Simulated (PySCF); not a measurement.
Gas-phase reaction: 2 vinylsilane + 2 HF ⇌ 2 SiH3F + C4H8 (1-butene)

Computed with PySCF (xtb for GFN2) and rigid-rotor harmonic-oscillator thermochemistry at 1 bar. S°(298 K) at PBE0/def2-TZVP differs from the NASA 1993 table for C4H8 (1-butene) (-15 J/mol/K); whether the harmonic model or the table's entry is off was not settled. † marks an energy on the PBE0/def2-TZVP geometry and frequencies; other levels use their own. MP2 freezes the core. 6-31G* has spherical d functions here. All species are closed-shell singlets. B3LYP is the form with VWN-RPA correlation. MP2 isn't extrapolated to the basis-set limit; its ΔH°(298 K) is -365.9 kJ in def2-SVP and -362.4 kJ in def2-TZVPP. The harmonic model lacks anharmonicity and excited electronic states, which grow with temperature; levels with a mode under 35 cm⁻¹ are left out. Internal rotation in vinylsilane, C4H8 (1-butene) is treated as a harmonic vibration of one conformer, which makes the entropy rough.

| level | ΔE electronic, kJ | ΔH°(298 K), kJ | ΔS°(298 K), J/K | ΔG°(2000 K), kJ |
|---|---|---|---|---|
| B3LYP/6-31G* | -457 | -435 | -150 | -103 |
| B3LYP/def2-TZVP† | -384 | -366 | -150 | -33 |
| BLYP/def2-TZVP† | -367 | -349 | -150 | -17 |
| GFN2-xTB | -617 | -594 | -155 | -254 |
| HF/def2-TZVP† | -404 | -386 | -150 | -53 |
| M06-2X/def2-TZVP† | -401 | -382 | -150 | -50 |
| MP2/def2-SVP† | -384 | -366 | -150 | -33 |
| PBE0/def2-QZVP† | -374 | -356 | -150 | -24 |
| LDA/def2-TZVP† | -406 | -388 | -150 | -55 |
| ωB97X-V/def2-TZVP† | -400 | -382 | -150 | -50 |
ΔH° is lowest at GFN2-xTB and highest at BLYP/def2-TZVP†. No reference value is set beside these.
